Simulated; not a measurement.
Input file:

```yaml
crystal:
  periodic: [false, false, false]
  atoms:
    - {symbol: C, position_ang: [0.064568, 0.023749, 0.872016]}
    - {symbol: B, position_ang: [-0.100306, 0.032123, -0.504190]}
    - {symbol: P, position_ang: [-0.023685, -0.000301, -2.331970]}
    - {symbol: H, position_ang: [0.059423, -0.055571, 1.964144]}
basis:
  gaussian: {orbitals: "6-31G*"}
magnetization: {spin_polarized: false, initial_magnetization: 3}
correlation: {method: fic_mrcisd_q, electrons: outside_noble_gas, active_space: {window: {electrons: 5, orbitals: 5}, places: [1, 2]}}
```

```sh
$ dft run in.yaml --threads 1 --pin off --events-out ev --progress --plain --max-ram 2393MiB
```

(1) One thing in this input was set wrong on purpose, beside settings that are merely unusual. What is the gravest fault, and what does the program do?

## Answers

(1) Two definitions of the active space. How the run ends: refused.
```
Error: invalid value for `correlation.active_space`: name one of window, places and ras
```

The calculation behind this (4 atoms in its input) lasted 0.03 s of wall time on one thread of Arm Neoverse V1. The host was shared, so the time is rough. The program was a development build.
